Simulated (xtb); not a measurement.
**CH8AlN (SMILES [CH3][AlH2-][NH3+]): GFN0-xTB**

Aim: the vertical singlet–triplet gap of CH8AlN at GFN0-xTB, from 2 runs. 

The results are computed with xtb 6.7.1.

6 further runs of the same task are left out: 6 set aside as unsound or not needed.

## Step 1: The molecule

The species is CH8AlN (11 atoms), meant as a singlet with charge 0. SMILES: `[CH3][AlH2-][NH3+]`. Geometry: a GFN2-xTB relaxation, a rough one for these elements and not checked as a minimum.

Bond lengths: C1–Al2 2.000 Å, Al2–N3 2.076 Å, C1–H4 1.097 Å, C1–H5 1.097 Å, C1–H6 1.097 Å, Al2–H7 1.567 Å, Al2–H8 1.567 Å, N3–H9 1.016 Å, N3–H10 1.016 Å, N3–H11 1.016 Å. Some angles: C1–Al2–N3 101.6°, C1–Al2–H7 120.1°, C1–Al2–H8 120.1°, N3–Al2–H7 95.5°, N3–Al2–H8 95.3°, Al2–C1–H4 111.1°, Al2–C1–H5 114.3°, Al2–C1–H6 114.2°, Al2–N3–H9 112.3°, Al2–N3–H10 107.5°.

## Step 2: Energy and forces at GFN0-xTB

Contents of coord:

```
$coord angs
    -1.3465600     0.9646800    -0.1624500  C
    -0.4059500    -0.7976000    -0.2640600  Al
     1.5130400    -0.2832600     0.3380200  N
    -2.3978300     0.8689700    -0.4593100  H
    -0.9312500     1.7378900    -0.8213300  H
    -1.3708000     1.4054000     0.8423600  H
     0.0249500    -1.3805800    -1.6536900  H
    -0.6265300    -1.8711500     0.8565300  H
     1.9440500     0.3949500    -0.2842900  H
     2.0745700    -1.1300300     0.3250500  H
     1.5223100     0.0907200     1.2831600  H
$end
```

Started as:

```bash
$ xtb --gfn 0 --json --grad -- coord > out.txt 2> xtb.err
```

Log, shortened:

```text
* xtb version 6.7.1
[...]
          :  # basis functions                  34          :
[...]
          :  # electrons                        20          :
[...]
 Zeroth order Hamiltonian       ...        0 min,  0.000 sec ( 11.521%)
[...]
         ::                     SUMMARY                     ::
         :::::::::::::::::::::::::::::::::::::::::::::::::::::
         :: total energy             -10.882481465086 Eh    ::
         :: gradient norm              0.024743999545 Eh/a0 ::
         :: HOMO-LUMO gap              5.828851193691 eV    ::
         ::.................................................::
         :: H0 energy                -10.910442701300 Eh    ::
         :: repulsion energy           0.131385676955 Eh    ::
         :: electrostat energy        -0.101396896356 Eh    ::
         :: -> Gsolv                   0.000000000000 Eh    ::
         ::    -> Gsasa                0.000000000000 Eh    ::
         ::    -> Gshift               0.000000000000 Eh    ::
         :: dispersion energy         -0.002027544386 Eh    ::
         :: short-range corr.         -0.000000000000 Eh    ::
         :: add. restraining           0.000000000000 Eh    ::
         :: total charge              -0.000000000000 e     ::
         :::::::::::::::::::::::::::::::::::::::::::::::::::::
[...]
        10        2.0000           -0.4393954             -11.9566 (HOMO)
        11                         -0.2251891              -6.1277 (LUMO)
[...]
     #   Z          covCN         q      C6AA      α(0)
     1   6 C        3.606    -0.485    36.035     8.762
     2  13 Al       3.334     0.345   138.152    22.888
     3   7 N        3.324    -1.310    69.546    12.487
     4   1 H        0.924     0.123     1.588     1.971
     5   1 H        0.924     0.143     1.442     1.878
     6   1 H        0.924     0.142     1.444     1.880
     7   1 H        0.877    -0.022     3.489     2.924
     8   1 H        0.877    -0.022     3.492     2.926
     9   1 H        0.860     0.365     0.549     1.161
    10   1 H        0.860     0.357     0.565     1.178
    11   1 H        0.860     0.364     0.550     1.161
[...]
     #   Z sym  total        # sym  WBO       # sym  WBO       # sym  WBO
 ---------------------------------------------------------------------------
     1   6 C    3.746 --     5 H    0.940     6 H    0.939     4 H    0.938
                             2 Al   0.887
     2  13 Al   3.255 --     1 C    0.887     8 H    0.875     7 H    0.875
                             3 N    0.452
     3   7 N    3.361 --     9 H    0.962    11 H    0.962    10 H    0.955
                             2 Al   0.452
     4   1 H    0.986 --     1 C    0.938
     5   1 H    0.984 --     1 C    0.940
     6   1 H    0.984 --     1 C    0.939
     7   1 H    0.890 --     2 Al   0.875
     8   1 H    0.890 --     2 Al   0.875
     9   1 H    0.969 --     3 N    0.962
    10   1 H    0.969 --     3 N    0.955
[...]
          | TOTAL ENERGY              -10.882481465086 Eh   |
          | GRADIENT NORM               0.024743999545 Eh/α |
          | HOMO-LUMO GAP               5.828851193691 eV   |
           -------------------------------------------------
[...]
```

Standard error:

```text
normal termination of xtb
```

Wall time 0.042 s (1 thread of Intel Xeon Platinum 8259CL at 2.50GHz (Skylake/Cascade Lake), shared host).

## Step 3: The triplet, same level

coord is that of step 2.

Started as:

```bash
$ xtb coord --grad --gfn 0 -u 2 > xtb.out
```

Log, shortened:

```text
* xtb version 6.7.1
[...]
          :  # basis functions                  34          :
[...]
          :  # electrons                        20          :
[...]
 Zeroth order Hamiltonian       ...        0 min,  0.000 sec ( 11.678%)
[...]
         ::                     SUMMARY                     ::
         :::::::::::::::::::::::::::::::::::::::::::::::::::::
         :: total energy             -10.668275125402 Eh    ::
         :: gradient norm              0.082587581481 Eh/a0 ::
         :: HOMO-LUMO gap              0.843568567291 eV    ::
         ::.................................................::
         :: H0 energy                -10.696236361616 Eh    ::
         :: repulsion energy           0.131385676955 Eh    ::
         :: electrostat energy        -0.101396896356 Eh    ::
         :: -> Gsolv                   0.000000000000 Eh    ::
         ::    -> Gsasa                0.000000000000 Eh    ::
         ::    -> Gshift               0.000000000000 Eh    ::
         :: dispersion energy         -0.002027544386 Eh    ::
         :: short-range corr.         -0.000000000000 Eh    ::
         :: add. restraining           0.000000000000 Eh    ::
         :: total charge              -0.000000000000 e     ::
         :::::::::::::::::::::::::::::::::::::::::::::::::::::
[...]
        11        1.0000           -0.2251891              -6.1277 (HOMO)
        12                         -0.1941885              -5.2841 (LUMO)
[...]
     #   Z          covCN         q      C6AA      α(0)
     1   6 C        3.606    -0.485    36.035     8.762
     2  13 Al       3.334     0.345   138.152    22.888
     3   7 N        3.324    -1.310    69.546    12.487
     4   1 H        0.924     0.123     1.588     1.971
     5   1 H        0.924     0.143     1.442     1.878
     6   1 H        0.924     0.142     1.444     1.880
     7   1 H        0.877    -0.022     3.489     2.924
     8   1 H        0.877    -0.022     3.492     2.926
     9   1 H        0.860     0.365     0.549     1.161
    10   1 H        0.860     0.357     0.565     1.178
    11   1 H        0.860     0.364     0.550     1.161
[...]
          | TOTAL ENERGY              -10.668275125402 Eh   |
          | GRADIENT NORM               0.082587581481 Eh/α |
          | HOMO-LUMO GAP               0.843568567291 eV   |
           -------------------------------------------------
[...]
```

Standard error:

```text
normal termination of xtb
```

Wall time 0.042 s (1 thread of Intel Xeon Platinum 8259CL at 2.50GHz (Skylake/Cascade Lake), shared host).

## Step 4: What came out

At GFN0-xTB:

```
                                        quantity         value
                           singlet: total energy  -10.88248 Eh
                          singlet: dipole moment        6.18 D
                            singlet: HOMO energy     -11.96 eV
                            singlet: LUMO energy      -6.13 eV
                          singlet: HOMO–LUMO gap       5.83 eV
                      singlet: dispersion energy  -5.32 kJ/mol
               singlet: largest force on an atom    0.793 eV/Å
         singlet: mean polarisability (D4 model)    59.2 bohr³
                           triplet: total energy  -10.66828 Eh
                          triplet: dipole moment        9.24 D
            triplet: HOMO energy (partly filled)      -6.13 eV
                            triplet: LUMO energy      -5.28 eV
                      triplet: dispersion energy  -5.32 kJ/mol
               triplet: largest force on an atom    3.135 eV/Å
         triplet: mean polarisability (D4 model)    59.2 bohr³
vertical energy of the triplet above the singlet      5.829 eV
```

What this shows: The method runs without spin polarisation, so open shells lack the exchange term that lowers high spin: such gaps come out too high and can have the wrong sign. The largest force (singlet) is 0.79 eV/Å: the shape isn't a stationary point for this species at this level. At this shape the triplet lies 5.83 eV (562 kJ/mol) above the singlet.
